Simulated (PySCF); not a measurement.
Species: C5H10O.
Numbering: `[CH2:1]=[CH:2][O:3][CH:4]([CH3:5])[CH3:6]` (hydrogens: H7, H8 on C1; H9 on C2; H10 on C4; H11, H12, H13 on C5; H14, H15, H16 on C6)

The same species was optimised twice, with GFN2-xTB and with PBE0-D3(BJ)/def2-SVP (PySCF), and the same property calculations (PySCF, gas phase) were run on both structures.

```json
{"coordinate": "C1=C2 (Å)", "GFN2-xTB": "1.324", "PBE0-D3(BJ)/def2-SVP": "1.339", "change": "+0.015"}
{"coordinate": "C4–C5 (Å)", "GFN2-xTB": "1.526", "PBE0-D3(BJ)/def2-SVP": "1.514", "change": "-0.012"}
{"coordinate": "C4–C6 (Å)", "GFN2-xTB": "1.529", "PBE0-D3(BJ)/def2-SVP": "1.519", "change": "-0.010"}
{"coordinate": "C2–O3 (Å)", "GFN2-xTB": "1.349", "PBE0-D3(BJ)/def2-SVP": "1.341", "change": "-0.008"}
{"coordinate": "O3–C4 (Å)", "GFN2-xTB": "1.423", "PBE0-D3(BJ)/def2-SVP": "1.423", "change": "0.000"}
{"coordinate": "C5–C4–C6 (°)", "GFN2-xTB": "111.1", "PBE0-D3(BJ)/def2-SVP": "112.8", "change": "+1.7"}
{"coordinate": "C1–C2–O3 (°)", "GFN2-xTB": "130.0", "PBE0-D3(BJ)/def2-SVP": "129.2", "change": "-0.8"}
{"coordinate": "O3–C4–C5 (°)", "GFN2-xTB": "106.7", "PBE0-D3(BJ)/def2-SVP": "106.3", "change": "-0.4"}
{"coordinate": "C2–O3–C4 (°)", "GFN2-xTB": "119.2", "PBE0-D3(BJ)/def2-SVP": "119.5", "change": "+0.3"}
{"coordinate": "O3–C4–C6 (°)", "GFN2-xTB": "110.8", "PBE0-D3(BJ)/def2-SVP": "110.6", "change": "-0.2"}
{"coordinate": "C1–C2–O3–C4 (°)", "GFN2-xTB": "0", "PBE0-D3(BJ)/def2-SVP": "1", "change": "+1"}
{"coordinate": "C2–O3–C4–C5 (°)", "GFN2-xTB": "-158", "PBE0-D3(BJ)/def2-SVP": "-158", "change": "0"}
```

Rotational constants: A = 6378, B = 2418, C = 2023 MHz (GFN2-xTB) against A = 6315, B = 2440, C = 2041 MHz (PBE0-D3(BJ)/def2-SVP). Point groups within 0.08 Å: C1 and C1.

On the GFN2-xTB structure: HOMO (eV) -6.62 [PBE0/pcSseg-1]; LUMO (eV) 1.00 [PBE0/pcSseg-1]; dipole (D) 1.05 [PBE0/pcSseg-1]; GIAO shielding of C1 (ppm) 100.4 [PBE0/pcSseg-1]; GIAO shielding of C2 (ppm) 28.5 [PBE0/pcSseg-1]; GIAO shielding of O3 (ppm) 170.9 [PBE0/pcSseg-1]; GIAO shielding of C4 (ppm) 116.8 [PBE0/pcSseg-1]; GIAO shielding of C5/C6 (mean) (ppm) 164.0 [PBE0/pcSseg-1].

Question: What do these properties become on the PBE0-D3(BJ)/def2-SVP structure?

Answer: 
| property | level | on GFN2-xTB | on PBE0-D3(BJ)/def2-SVP | change |
| --- | --- | --- | --- | --- |
| HOMO (eV) | PBE0/pcSseg-1 | -6.62 | -6.55 | +0.07 |
| LUMO (eV) | PBE0/pcSseg-1 | 1.00 | 0.96 | -0.04 |
| dipole (D) | PBE0/pcSseg-1 | 1.05 | 1.06 | +0.01 |
| energy, GFN2-xTB geometry as zero (kcal/mol) | PBE0/pcSseg-1 | 0.0 | -0.4 | -0.4 |
| GIAO shielding of C1 (ppm) | PBE0/pcSseg-1 | 100.4 | 97.4 | -3.0 |
| GIAO shielding of C2 (ppm) | PBE0/pcSseg-1 | 28.5 | 26.7 | -1.8 |
| GIAO shielding of O3 (ppm) | PBE0/pcSseg-1 | 170.9 | 166.9 | -4.0 |
| GIAO shielding of C4 (ppm) | PBE0/pcSseg-1 | 116.8 | 117.3 | +0.5 |
| GIAO shielding of C5/C6 (mean) (ppm) | PBE0/pcSseg-1 | 164.0 | 162.8 | -1.2 |

The heavy atoms differ by 0.015 Å rms after alignment. Among bonds between heavy atoms C1=C2 changes most (+0.015 Å). Changes are differences of the printed values. Neither structure is proved a minimum here.

The values belong to the conformer `[CH2:1]=[CH:2][O:3][CH:4]([CH3:5])[CH3:6]`: C1–C2–O3–C4 1°, C2–O3–C4–C5 -158°.

Wall times with 16 atoms in the input: PBE0/pcSseg-1 NMR shielding (2 runs), 13 to 14 s each; PBE0-D3(BJ)/def2-SVP geometry optimisation, 32 s. They ran on one thread (processor not recorded). This isn't a like-for-like benchmark.
